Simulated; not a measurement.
Two isomers of C3H7NS: A = `CNC(C)=S`, B = `CNCC=S`.

Gas-phase electronic energies from the program, PBE0-D4/def2-TZVP geometries. CBS: MP2 limit from def2 TZ/QZ plus the TZ coupled-cluster correction, frozen cores. Functionals use def2-TZVPP. B3LYP here is the variant with VWN-RPA as its local correlation; programs differ in this. One conformer a species, not always the lowest.

Which is lower in electronic energy at CCSD(T)/CBS, and by how much? (Estimate.)

The calculation gave: A, by 23.3 kcal/mol.

Give E(B) − E(A) in kcal/mol with CCSD(T)/def2-TZVPP, CCSD/def2-TZVPP, HF/def2-TZVPP, ωB97M-V, B3LYP-D4, PBE0-D4, r2SCAN-D4. (Best estimate.)

Computed: CCSD(T)/def2-TZVPP 22.6, CCSD/def2-TZVPP 22.2, HF/def2-TZVPP 23.5, ωB97M-V 24.9, B3LYP-D4 26.1, PBE0-D4 26.9, r2SCAN-D4 28.2. None reverses the order clearly.

Largest T1 diagnostic: 0.015.

Wall times of runs on species here: CCSD(T)/def2-TZVPP single point (2 runs), 1.8 to 3.3 min each. They ran on 4 threads of Arm Neoverse V1 or Intel Xeon Platinum 8488C. Shared hosts; development build.
